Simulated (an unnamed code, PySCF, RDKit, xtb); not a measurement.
# Which structure has the formula CHFO?, part 2 of 2

Task: start from the formula CHFO, draw up candidate structures, narrow them down in stages, and characterise the one that lies lowest at 600 K.

xtb, the unnamed code and PySCF; isolated molecules. The steps go on from the part before.

### Step 7. Vibrations and thermal terms

The lowest few in one piece go on as finalists. Harmonic vibrations at PBE0-D3(BJ)/def2-SVP test each finalist and give the zero-point energy and the thermal terms. The first, c664:

File input.yaml:

```yaml
crystal:
  periodic: [false, false, false]
  atoms:
    - symbol: C
      position_ang: [-0.192511, -0.632516, 0.389353]
    - symbol: F
      position_ang: [-0.584095, 0.254859, 1.297263]
    - symbol: O
      position_ang: [-0.911872, -1.442048, -0.072410]
    - symbol: H
      position_ang: [0.880671, -0.477734, 0.159132]
basis:
  gaussian:
    orbitals: def2-SVP
phonons: {}
hamiltonian:
  xc: pbe0
  dispersion: d3bj
scf:
  lower_state_search: "off"
```

Started as:

```console
$ dft run input.yaml --threads 1 --pin off --max-ram 2610MiB --events-out events.jsonl --progress --plain --runs-dir runs
```

Standard output, cut to the lines that bear on the results:

```text
Warning: RAYON_NUM_THREADS=1 ignored (pool sized by the plan → 1); use --threads N
Functional definition: PBE0
  name "PBE0"
[...]
498 factors; integrals over basis functions are off by at most 4.6e-4 eV
[...]
mean field -5806.54751271 eV, -213.3866852729 hartree, gradient 4.4e-7 eV, S^2 0.000000; 0 other end points of the search recorded, 0 dependent functions left out
[...]
Atom 1 at    -0.584095     0.254859     1.297263 Å, force    -0.000358    -0.000235    -0.000084 eV/Å
Atom 2 at    -0.911872    -1.442048    -0.072410 Å, force     0.000446     0.000831     0.000573 eV/Å
Atom 3 at     0.880671    -0.477734     0.159132 Å, force     0.000782    -0.000049    -0.000309 eV/Å
Dipole moment:     0.391207     0.149473    -0.002698 e Å
Vibrations: 690.59 1049.58 1152.01 1389.08 1968.15 3102.41 cm⁻¹, zero-point energy 0.579739 eV
Checks for a lower state left out: stability, starts, cluster_reference, orbital_swaps, neighbouring_geometries, increment
```

It took 32 s on 1 thread of AMD EPYC (Zen 3), shared host.

### Step 8. Zero-point energy and free-energy terms

At 600 K and 1 atm, ideal gas, rigid rotor and harmonic oscillator:

```csv
label,SMILES,spin,point group,lowest mode (cm⁻¹),zero-point (kcal/mol),G − E (kcal/mol)
c664,O=CF,singlet,Cs,691,13.4,-20.7
c240a,O[C]F,singlet,Cs,660,12.6,-21.7
c033a,O[C]F,triplet,C1,458,12.0,-24.8
```

Chiral structures get −RT ln 2 for their mirror image.

### Step 9. Last filter: a higher level

Each finalist gets a single point at CCSD(T)/def2-TZVPP.

c664, CCSD(T)/def2-TZVPP:

File input.yaml:

```yaml
crystal:
  periodic: [false, false, false]
  atoms:
    - {symbol: C, position_ang: [-0.192511, -0.632516, 0.389353]}
    - {symbol: F, position_ang: [-0.584095, 0.254859, 1.297263]}
    - {symbol: O, position_ang: [-0.911872, -1.442048, -0.072410]}
    - {symbol: H, position_ang: [0.880671, -0.477734, 0.159132]}
basis:
  gaussian:
    orbitals: def2-TZVPP
correlation:
  method: ccsd_t
  frozen_orbitals: {H: 0, O: 1, C: 1, F: 1}
```

Started as:

```console
$ dft run input.yaml --threads 1 --pin off --max-ram 2610MiB --events-out events.jsonl --progress --plain --runs-dir runs
```

Standard output, cut to the lines that bear on the results:

```text
Warning: RAYON_NUM_THREADS=1 ignored (pool sized by the plan → 1); use --threads N
Functional definition: HF
  name "HF"
[...]
691 factors; integrals over basis functions are off by at most 1.2e-3 eV
[...]
mean field -5791.77101170 eV, -212.8436588764 hartree, gradient 3.6e-6 eV, S^2 0.000000; 0 other end points of the search recorded, 0 dependent functions left out
3 core orbitals not correlated: weight in the atoms' cores, before any rotation towards them, 1.000 or more for the frozen orbitals, at most 0.000 for the correlated occupied ones
reference -5791.77101170 eV, -212.8436588764 hartree; 9, 9 occupied and 95, 95 virtual orbitals, 691 factors
second order -17.25707769 eV of doubles, -0.00000000 eV of singles
cycle   1  -16.82119574 eV  change    4.4e-1 eV  update   1.0e-1
[...]
cycle   9  -17.34352856 eV  change   -8.9e-6 eV  update   1.8e-5
perturbative correction -0.65983042 eV, -0.0242483206 hartree
Total energy: -5809.77437067 eV, -213.5052701156 hartree
```

It took 12 s on 1 thread of AMD EPYC (Zen 3), shared host.

### Step 10. c240a at CCSD(T)/def2-TZVPP

File input.yaml:

```yaml
crystal:
  periodic: [false, false, false]
  atoms:
    - {symbol: C, position_ang: [-2.618689, 3.067179, -1.097437]}
    - {symbol: F, position_ang: [-1.399574, 3.530934, -1.339593]}
    - {symbol: O, position_ang: [-2.682739, 2.824012, 0.165867]}
    - {symbol: H, position_ang: [-1.835969, 3.037661, 0.617385]}
basis:
  gaussian:
    orbitals: def2-TZVPP
correlation:
  method: ccsd_t
  frozen_orbitals: {H: 0, O: 1, C: 1, F: 1}
```

Started as:

```console
$ dft run input.yaml --threads 1 --pin off --max-ram 2610MiB --events-out events.jsonl --progress --plain --runs-dir runs
```

Standard output, cut to the lines that bear on the results:

```text
Warning: RAYON_NUM_THREADS=1 ignored (pool sized by the plan → 1); use --threads N
[... 2 set-up lines as earlier in the session ...]
[...]
700 factors; integrals over basis functions are off by at most 1.1e-3 eV
[...]
mean field -5789.97156284 eV, -212.7775303507 hartree, gradient 2.5e-6 eV, S^2 0.000000; 0 other end points of the search recorded, 0 dependent functions left out
3 core orbitals not correlated: weight in the atoms' cores, before any rotation towards them, 1.000 or more for the frozen orbitals, at most 0.000 for the correlated occupied ones
reference -5789.97156284 eV, -212.7775303507 hartree; 9, 9 occupied and 95, 95 virtual orbitals, 700 factors
second order -16.95716403 eV of doubles, -0.00000000 eV of singles
cycle   1  -16.72920628 eV  change    2.3e-1 eV  update   9.8e-2
[...]
cycle  10  -17.24834647 eV  change    1.2e-5 eV  update   9.7e-6
perturbative correction -0.64613793 eV, -0.0237451310 hartree
Total energy: -5807.86604724 eV, -213.4351405230 hartree
```

Run time: 19 s. Hardware: 1 thread of AMD EPYC (Zen 3), shared host; peak memory 0.43 GiB.

### Step 11. Putting it together

Energies in kcal/mol from c664; G adds the thermal terms to the CCSD(T)/def2-TZVPP energy. The columns left of the relaxed level are at the tight-binding geometries.

```csv
label,SMILES,spin,HF/STO-3G,r2SCAN-D4/def2-SVP,PBE0-D3(BJ)/def2-SVP,HF/def2-TZVPP,MP2/def2-TZVPP,CCSD(T)/def2-TZVPP,G,share at equilibrium,T1
c664,O=CF,singlet,0.0,0.0,0.0,0.0,0.0,0.0,0.0,100.0 %,0.016
c240a,O[C]F,singlet,32.0,50.1,47.9,41.5,48.4,44.0,43.1,< 0.1 %,0.017
c033a,O[C]F,triplet,52.3,92.2,95.3,74.5,102.9,100.0,96.0,< 0.1 %,0.018
```

Lowest found: c664, `O=CF`, a singlet of point group Cs. Bond lengths: C1–F2 1.329 Å, C1–O3 1.177 Å, C1–H4 1.108 Å. Angles: F2–C1–O3 123.2°, F2–C1–H4 109.5°, O3–C1–H4 127.3°.

```xyz
4

C    -0.1925   -0.6325    0.3894
F    -0.5841    0.2549    1.2973
O    -0.9119   -1.4420   -0.0724
H     0.8807   -0.4777    0.1591
```

### Step 12. Density, orbitals and dipole (PBE0/def2-TZVPD)

File input.yaml:

```yaml
crystal:
  periodic: [false, false, false]
  atoms:
    - {symbol: C, position_ang: [-0.192511, -0.632516, 0.389353]}
    - {symbol: F, position_ang: [-0.584095, 0.254859, 1.297263]}
    - {symbol: O, position_ang: [-0.911872, -1.442048, -0.072410]}
    - {symbol: H, position_ang: [0.880671, -0.477734, 0.159132]}
basis:
  gaussian: {orbitals: def2-TZVPD}
hamiltonian: {xc: pbe0}
output: {forces: true, orbitals: {seedname: orbitals}}
```

Started as:

```console
$ dft run input.yaml --threads 1 --pin off --max-ram 2610MiB --events-out events.jsonl --progress --plain --runs-dir runs
```

Standard output, cut to the lines that bear on the results:

```text
Warning: RAYON_NUM_THREADS=1 ignored (pool sized by the plan → 1); use --threads N
[... 2 set-up lines as earlier in the session ...]
[...]
606 factors; their error is unknown
[...]
mean field -5813.56629700 eV, -213.6446208380 hartree, gradient 2.3e-5 eV, S^2 0.000000; 0 other end points of the search recorded, 0 dependent functions left out
[...]
reference -5813.56633142 eV, -213.6446221029 hartree; 12, 12 occupied and 114, 114 virtual orbitals, 606 factors
Total energy: -5813.56633142 eV, -213.6446221029 hartree
Atom 0 at    -0.192511    -0.632516     0.389353 Å, force     0.316281    -0.284310    -0.355848 eV/Å
Atom 1 at    -0.584095     0.254859     1.297263 Å, force    -0.094170     0.137117     0.151749 eV/Å
Atom 2 at    -0.911872    -1.442048    -0.072410 Å, force     0.125737     0.191608     0.124454 eV/Å
Atom 3 at     0.880671    -0.477734     0.159132 Å, force    -0.347847    -0.044414     0.079645 eV/Å
Dipole moment:     0.407410     0.156202    -0.002341 e Å
```

It took 6 s on 1 thread of AMD EPYC (Zen 3), shared host.

### Step 13. Frequencies after a tight-binding relaxation (GFN2-xTB)

File start.xyz:

```xyz
4
c664
C     -0.192511    -0.632516     0.389353
F     -0.584095     0.254859     1.297263
O     -0.911872    -1.442048    -0.072410
H      0.880671    -0.477734     0.159132
```

Started as:

```console
$ xtb start.xyz --gfn 2 --ohess tight
```

Standard output, cut to the lines that bear on the results:

```text
[...]
         ::                     SUMMARY                     ::
         :::::::::::::::::::::::::::::::::::::::::::::::::::::
         :: total energy             -11.424818541431 Eh    ::
         :: gradient norm              0.000017599703 Eh/a0 ::
         :: HOMO-LUMO gap              4.967346874624 eV    ::
         ::.................................................::
         :: SCC energy               -11.500362299969 Eh    ::
         :: -> isotropic ES            0.029295712885 Eh    ::
         :: -> anisotropic ES          0.001921578814 Eh    ::
         :: -> anisotropic XC         -0.003517283416 Eh    ::
         :: -> dispersion             -0.000848275372 Eh    ::
         :: repulsion energy           0.075543758538 Eh    ::
         :: add. restraining           0.000000000000 Eh    ::
         :: total charge               0.000000000000 e     ::
         :::::::::::::::::::::::::::::::::::::::::::::::::::::
[...]
          | TOTAL ENERGY              -11.424818541431 Eh   |
          | TOTAL ENTHALPY            -11.401161805652 Eh   |
          | TOTAL FREE ENERGY         -11.429218690083 Eh   |
          | GRADIENT NORM               0.000017629068 Eh/α |
[...]
```

### Step 14. Electronic excitations (TD-PBE0/def2-SVPD)

An in-house driver calls PySCF's response routines at TD-PBE0/def2-SVPD; it has no typed input.

Standard output:

```text
coarse grid: 3880 points
cycle   1  E = -213.2458484284  dE =  4.802e-01  |g| = 7.922e-01  |ddm| = 2.231e+00
cycle   2  E = -212.8557994952  dE =  3.900e-01  |g| = 1.636e+00  |ddm| = 1.649e+00
cycle   3  E = -213.3625151673  dE = -5.067e-01  |g| = 1.943e-01  |ddm| = 1.215e+00
cycle   4  E = -213.3683129194  dE = -5.798e-03  |g| = 6.753e-02  |ddm| = 1.537e-01
cycle   5  E = -213.3690546375  dE = -7.417e-04  |g| = 6.308e-03  |ddm| = 4.050e-02
cycle   6  E = -213.3690621563  dE = -7.519e-06  |g| = 1.288e-03  |ddm| = 5.096e-03
final grid: 39392 points
cycle   7  E = -213.4031608448  dE =  3.152e-06  |g| = 1.006e-02  |ddm| = 2.318e-02
cycle   8  E = -213.4031043772  dE =  5.647e-05  |g| = 2.005e-02  |ddm| = 1.935e-02
cycle   9  E = -213.4031792628  dE = -7.489e-05  |g| = 1.248e-03  |ddm| = 1.322e-02
cycle  10  E = -213.4031795223  dE = -2.595e-07  |g| = 8.591e-05  |ddm| = 7.393e-04
cycle  11  E = -213.4031795237  dE = -1.439e-09  |g| = 2.813e-05  |ddm| = 1.092e-04
cycle  12  E = -213.4031795239  dE = -1.647e-10  |g| = 6.438e-06  |ddm| = 3.064e-05
converged SCF energy = -213.4031795239

Static polarisability (au): isotropic 17.795, principal 13.218 17.751 22.416

Singlet excitations
state   eV       nm        f      main configurations
  1   5.9964    206.8   0.00186   H->L 0.99
  2   8.8428    140.2   0.00016   H-2->L 0.99
  3   9.1441    135.6   0.00138   H->L+1 0.78, H-1->L 0.20
  4   9.4778    130.8   0.14216   H-1->L 0.51, H->L+1 0.19, H->L+2 0.19
  5  10.1417    122.3   0.12654   H->L+2 0.76, H-1->L 0.12, H->L+3 0.10
  6  10.9711    113.0   0.00580   H-1->L+1 0.95
  7  10.9995    112.7   0.01620   H->L+4 0.96
  8  11.0573    112.1   0.09419   H->L+3 0.81

Triplet excitations (Tamm-Dancoff, eV): 5.3152 6.4873 8.2473
```

The roots found:

```csv
excited state,energy (eV),strength
1,5.996,0.0019
2,8.843,0.0002
3,9.144,0.0014
4,9.478,0.1422
5,10.142,0.1265
6,10.971,0.0058
7,10.999,0.0162
8,11.057,0.0942
```

### Step 15. NMR shieldings (GIAO PBE0/pcSseg-1)

An in-house driver calls PySCF's response routines at GIAO PBE0/pcSseg-1; it has no typed input.

Standard output:

```text
coarse grid: 3880 points
cycle   1  E = -213.3709933911  dE =  4.981e-01  |g| = 8.352e-01  |ddm| = 1.680e+00
cycle   2  E = -212.9844144621  dE =  3.866e-01  |g| = 1.670e+00  |ddm| = 1.205e+00
cycle   3  E = -213.4929665146  dE = -5.086e-01  |g| = 2.137e-01  |ddm| = 8.832e-01
cycle   4  E = -213.4995387190  dE = -6.572e-03  |g| = 7.012e-02  |ddm| = 1.303e-01
cycle   5  E = -213.5002497890  dE = -7.111e-04  |g| = 7.882e-03  |ddm| = 2.910e-02
cycle   6  E = -213.5002617021  dE = -1.191e-05  |g| = 2.370e-03  |ddm| = 4.915e-03
cycle   7  E = -213.5002627642  dE = -1.062e-06  |g| = 4.698e-04  |ddm| = 1.507e-03
final grid: 39392 points
cycle   8  E = -213.5343962453  dE = -2.609e-06  |g| = 9.192e-03  |ddm| = 9.695e-03
cycle   9  E = -213.5343545045  dE =  4.174e-05  |g| = 1.781e-02  |ddm| = 1.196e-02
cycle  10  E = -213.5344106515  dE = -5.615e-05  |g| = 1.282e-03  |ddm| = 8.414e-03
cycle  11  E = -213.5344109080  dE = -2.565e-07  |g| = 1.250e-04  |ddm| = 5.715e-04
cycle  12  E = -213.5344109108  dE = -2.779e-09  |g| = 3.646e-05  |ddm| = 1.037e-04
cycle  13  E = -213.5344109111  dE = -2.547e-10  |g| = 6.816e-06  |ddm| = 2.818e-05
converged SCF energy = -213.5344109111

GIAO shielding tensors (ppm)
atom      isotropic    diamagn.    paramagn.     s11        s22        s33       span
  0 C       28.278     249.647    -221.368    -90.149     60.335    114.650    204.798
  1 F      115.848     474.446    -358.598   -136.552    215.581    268.515    405.066
  2 O     -138.399     397.792    -536.191   -443.671   -220.840    249.315    692.986
  3 H       23.601      27.680      -4.078     19.742     23.255     27.806      8.064
```

Isotropic shieldings, averaged over atoms that the bond graph makes equivalent (absolute, not shifts):

```csv
atoms,shielding (ppm)
C1,28.3
F2,115.8
O3,-138.4
H4,23.60
```

### Step 16. The cation at the same geometry (PBE0/def2-TZVPD)

Edit input.yaml of step 12 so:

```diff
@@ -8,4 +8,9 @@
 basis:
-  gaussian: {orbitals: def2-TZVPD}
-hamiltonian: {xc: pbe0}
-output: {forces: true, orbitals: {seedname: orbitals}}
+  gaussian:
+    orbitals: def2-TZVPD
+magnetization:
+  spin_polarized: true
+  initial_magnetization: 1
+total_charge: 1
+hamiltonian:
+  xc: {name: PBE0}
```

Started as:

```console
$ dft run input.yaml --threads 1 --pin off --max-ram 2610MiB --events-out events.jsonl --progress --plain --runs-dir runs
```

Standard output, cut to the lines that bear on the results:

```text
Warning: RAYON_NUM_THREADS=1 ignored (pool sized by the plan → 1); use --threads N
[... 2 set-up lines as earlier in the session ...]
[...]
606 factors; their error is unknown
[...]
mean field -5801.11845458 eV, -213.1871710664 hartree, gradient 2.1e-5 eV, S^2 0.757226; 0 other end points of the search recorded, 0 dependent functions left out
reference -5801.11847757 eV, -213.1871719113 hartree; 12, 11 occupied and 114, 115 virtual orbitals, 606 factors
Total energy: -5801.11847757 eV, -213.1871719113 hartree
```

Run time: 8.4 s. Hardware: 1 thread of AMD EPYC (Zen 3), shared host.

Difference from the parent: 12.45 eV.

### Step 17. The anion at the same geometry (PBE0/def2-TZVPD)

Edit input.yaml of step 16 so:

```diff
@@ -1 +1,4 @@
+basis:
+  gaussian:
+    orbitals: def2-TZVPD
 crystal:
@@ -7,5 +10,3 @@
     - {symbol: H, position_ang: [0.880671, -0.477734, 0.159132]}
-basis:
-  gaussian:
-    orbitals: def2-TZVPD
+total_charge: -1
 magnetization:
@@ -13,4 +14,5 @@
   initial_magnetization: 1
-total_charge: 1
 hamiltonian:
   xc: {name: PBE0}
+scf:
+  lower_state_search: "off"
```

Started as:

```console
$ dft run input.yaml --threads 1 --pin off --max-ram 2610MiB --events-out events.jsonl --progress --plain --runs-dir runs
```

Standard output, cut to the lines that bear on the results:

```text
Warning: RAYON_NUM_THREADS=1 ignored (pool sized by the plan → 1); use --threads N
[... 2 set-up lines as earlier in the session ...]
[...]
606 factors; their error is unknown
[...]
a density is far from that of the atoms, so the factors are made again for it
866 factors; integrals over basis functions are off by at most 1.3e-3 eV
mean field -5812.26362350 eV, -213.5967484698 hartree, gradient 7.4e-6 eV, S^2 0.750077; 0 other end points of the search recorded, 0 dependent functions left out
reference -5812.26364390 eV, -213.5967492197 hartree; 13, 12 occupied and 113, 114 virtual orbitals, 866 factors
Total energy: -5812.26364390 eV, -213.5967492197 hartree
Checks for a lower state left out: stability, starts, cluster_reference, orbital_swaps, neighbouring_geometries, increment
```

It took 20 s on 1 thread of AMD EPYC (Zen 3), shared host.

Parent less the species with the added electron: -1.30 eV. The extra electron isn't bound at this geometry, so the number measures the basis, not the molecule.

### Step 18. The triplet at the same geometry (PBE0/def2-TZVPD)

File input.yaml:

```yaml
basis:
  gaussian: {orbitals: def2-TZVPD}
crystal:
  periodic: [false, false, false]
  atoms:
    - symbol: C
      position_ang: [-0.192511, -0.632516, 0.389353]
    - symbol: F
      position_ang: [-0.584095, 0.254859, 1.297263]
    - symbol: O
      position_ang: [-0.911872, -1.442048, -0.072410]
    - symbol: H
      position_ang: [0.880671, -0.477734, 0.159132]
magnetization: {spin_polarized: true, initial_magnetization: 2}
hamiltonian: {xc: pbe0}
```

Started as:

```console
$ dft run input.yaml --threads 1 --pin off --max-ram 2610MiB --events-out events.jsonl --progress --plain --runs-dir runs
```

Standard output, cut to the lines that bear on the results:

```text
Warning: RAYON_NUM_THREADS=1 ignored (pool sized by the plan → 1); use --threads N
[... 2 set-up lines as earlier in the session ...]
[...]
606 factors; their error is unknown
[...]
mean field -5808.30956517 eV, -213.4514395063 hartree, gradient 2.4e-5 eV, S^2 2.006682; 1 other end points of the search recorded, 0 dependent functions left out
reference -5808.30959840 eV, -213.4514407275 hartree; 13, 11 occupied and 113, 115 virtual orbitals, 606 factors
Total energy: -5808.30959840 eV, -213.4514407275 hartree
```

It took 11 s on 1 thread of AMD EPYC (Zen 3), shared host.

It lies 5.26 eV above the singlet.

### Step 19. Stability of the closed-shell solution (PBE0/def2-SVP)

File job.py:

```python
# O=CF
from pyscf import gto, dft

mol = gto.Mole()
mol.atom = [
    ('C', (-0.192511, -0.632516, 0.389353)),
    ('F', (-0.584095, 0.254859, 1.297263)),
    ('O', (-0.911872, -1.442048, -0.072410)),
    ('H', (0.880671, -0.477734, 0.159132)),
]
mol.max_memory = 1860
mol.charge = 0
mol.basis = 'def2-svp'
mol.verbose = 3
mol.build()

calc0 = dft.RKS(mol, xc='pbe0')
calc0 = calc0.density_fit(auxbasis='def2-universal-jkfit')
calc0.grids.level = 3
calc0.max_cycle = 100
calc0.kernel()
if not calc0.converged:
    calc0 = calc0.newton().run(calc0.mo_coeff, calc0.mo_occ)

e_tot = calc0.e_tot
print(f'total energy: {e_tot:.8f} hartree')
mo_i, mo_e, stable_i, stable_e = calc0.stability(internal=True, external=True, return_status=True)
print('stable: internal', stable_i, 'external', stable_e)
```

Started as:

```console
$ OMP_NUM_THREADS=1 python job.py
```

Standard output:

```text
converged SCF energy = -213.386665969877
total energy: -213.38666597 hartree
<class 'pyscf.df.df_jk.DFRKS'> wavefunction is stable in the internal stability analysis
<class 'pyscf.df.df_jk.DFRKS'> wavefunction is stable in the real -> complex stability analysis
<class 'pyscf.df.df_jk.DFRKS'> wavefunction is stable in the RHF/RKS -> UHF/UKS stability analysis
stable: internal True external True
```

### Step 20. Results

The summary covers parts 1 to 2.

| quantity | value |
| --- | --- |
| lowest structure found | O=CF, singlet, Cs |
| next finalist | O[C]F, singlet, 43.1 kcal/mol higher in G |
| share at equilibrium, among the finalists | 100.0 % |
| funnel | 13 starts, 8 minima at GFN2-xTB, 7 screening runs, 3 relaxed, 3 ranked |
| harmonic wavenumbers, lowest and highest (PBE0-D3(BJ)/def2-SVP) | 691 and 3102 cm⁻¹ |
| rotational constants, same geometry | 3.08, 0.3962, 0.351 cm⁻¹ |
| dipole moment (PBE0/def2-TZVPD) | 2.10 D |
| HOMO energy (PBE0/def2-TZVPD) | -9.54 eV |
| LUMO energy (PBE0/def2-TZVPD) | -1.00 eV |
| HOMO–LUMO gap (PBE0/def2-TZVPD) | 8.54 eV |
| lowest excitation (TD-PBE0/def2-SVPD) | 6.00 eV (f = 0.002) |
| strongest of the states computed, same level | 9.48 eV (f = 0.142) |
| lowest triplet excitation, same level, Tamm-Dancoff | 5.32 eV |
| vertical ionisation energy | 12.45 eV |
| vertical electron affinity | -1.30 eV (unbound: the value depends on the basis) |
| vertical triplet less singlet | +5.26 eV |

What this shows: The lowest structure found is `O=CF`. The margin of 43.1 kcal/mol over the next finalist is beyond the usual error of the last level; it says nothing of structures that weren't ranked. HF/STO-3G, r2SCAN-D4/def2-SVP, PBE0-D3(BJ)/def2-SVP, HF/def2-TZVPP and MP2/def2-TZVPP already put its bonding pattern lowest among the structures in one piece. The search is not exhaustive (a finite list of starts, one conformer a finalist), so a lower isomer can't be ruled out.
